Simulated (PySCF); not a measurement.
The calculation used delta-SCF UKS SCAN, pcX-2 on the ionised atom, pcseg-1 elsewhere, spin-free X2C in PySCF 2.14.0. Geometries: GFN2-xTB; isolated species, one conformer each. Values against the vacuum level. The 2p values aren't plain energy differences: one relaxed spin-free 2p hole is combined with a matrix within the shell (ground-state 2p orbital-energy differences and spin–orbit coupling). 2p3/2, the mean of its two sublevels, lies a third of the splitting below the shell's mean and 2p1/2 two thirds above it; the statistical areas are 2:1.

Question: Order these sites by rising C 1s binding energy.
A. Carbon in `FC(Cl)(Cl)Cl`
B. C2 in `[CH2:1]=[CH:2][P-:3][SiH3:4]`
C. C5 in `[CH3:1][c:2]1[cH:3][o:4][cH:5][p:6]1`
D. C2 in `[CH2:1]=[C:2]([CH3:3])[P:4]=[C:5]=[O:6]`
E. C3 in `[CH3:1][c:2]1[cH:3][p:4][cH:5][o:6]1`

Answer: B (285.09 eV), E (290.03 eV), D (291.01 eV), C (291.43 eV), A (297.98 eV).

The highest is bonded to F and 3 Cl, the lowest to C (double bond), H and P in a species of charge -1; the range is 12.89 eV.

Question: Order these sites by rising P 1s binding energy.
A. Phosphorus in `Cc1occp1`
B. Phosphorus in `C=CCP=C=O`
C. Phosphorus in `C=C[P-][SiH3]`

Answer: C (2142.58 eV), A (2149.35 eV), B (2149.90 eV).

From the lowest up, the atoms are bonded to: C and Si in a species of charge -1 (2142.58); 2 C (aromatic in the SMILES) (2149.35); C (double bond) and C (2149.90).

Question: Rank by computed P 2p3/2 binding energy, lowest first.
A. Phosphorus in `O=C=PC(=C)C`
B. Phosphorus in `Cc1occp1`
C. Phosphorus in `C=C[P-][SiH3]`

Answer: C (129.15 eV), B (135.82 eV), A (136.56 eV).

From the lowest up, the atoms are bonded to: C and Si in a species of charge -1 (129.15); 2 C (aromatic in the SMILES) (135.82); C (double bond) and C (136.56).

2 of these hole states are spin-contaminated (⟨S²⟩ up to 0.97, against 0.75; counted from 0.85) and less certain. The basis sets have no added diffuse functions, a weakness for anions.

Run times: 7 timed runs behind this (inputs of 5 to 11 atoms) took 9.8 s to 3.1 min of wall time each (median 51 s), on one thread of various Arm Neoverse and Intel Xeon processors (where recorded). Some hosts were shared with other jobs.
